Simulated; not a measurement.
Input file for the program: U-wB97X-V/cc-pV(T+d)Z on H2S (SMILES S), a point of a bond scan (R = 4.296 Å). Files ending in .json are basis or fitting sets from the Basis Set Exchange.

Input:
```yaml
crystal:
  periodic: [false, false, false]
  atoms:
    - {symbol: S, position_ang: [-0.00036763, 0.10310938, 0.00000000]}
    - {symbol: H, position_ang: [-3.09457790, -2.87751078, 0.00000000]}
    - {symbol: H, position_ang: [0.97319039, -0.82141573, 0.00000000]}
basis:
  gaussian:
    orbitals: cc-pV_T+d_Z.json
hamiltonian:
  xc: {name: wB97X-V}
magnetization: {spin_polarized: true, initial_magnetization: 0}
```

The log:

```
WARN dft: RAYON_NUM_THREADS=2 ignored (pool sized by the plan → 2); use --threads N
Functional definition: wB97X-V
integrals: 0.01 GiB planned
421 factors; their error is unknown
integrals: 0.05 GiB planned
87 factors; integrals over basis functions are off by at most 4.3e-5 eV
mean field: 0.22 GiB planned
mean field evaluation 1: about -10852.8576 eV, gradient 1.6e1 eV
mean field evaluation 2: about -10844.8338 eV, gradient 3.4e1 eV
mean field evaluation 4: about -10852.6357 eV, gradient 1.7e1 eV
mean field evaluation 8: about -10859.4530 eV, gradient 2.0e-1 eV
mean field evaluation 16: about -10859.5284 eV, gradient 9.9e-1 eV
mean field evaluation 32: about -10862.7116 eV, gradient 3.6e-6 eV
mean field evaluation 64: about -10862.5186 eV, gradient 4.5e0 eV
mean field evaluation 96: about -10862.7116 eV, gradient 3.4e-6 eV
mean field -10862.71155345 eV, -399.1972865788 hartree, gradient 3.4e-6 eV, S^2 1.002570; 6 other end points of the search recorded, 0 dependent functions left out
reference -10862.71155457 eV, -399.1972866202 hartree; 9, 9 occupied and 58, 58 virtual orbitals, 421 factors
Total energy: -10862.71155457 eV, -399.1972866202 hartree
```

The calculation finished and met its thresholds. Its determinant has ⟨S²⟩ = 1.00, a mixture of spin states.

Cost: around 17 core-seconds (rough).
